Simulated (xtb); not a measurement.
Here is a job for xtb.
```
$ xtb mol.xyz --gfn 0 --chrg 1 --uhf 1 --json

# file mol.xyz
2

Si    -0.00000000    -0.00000000    -0.54858235
O      0.00000000     0.00000000     0.96001912
```

**Question.** What does this run give for the partial charges in atom order, total energy?

**Answer.** 
| Property | Result |
|---|---|
| partial charges in atom order | Si1 1.05, O2 -0.05 |
| total energy | -3.1134 Eh |
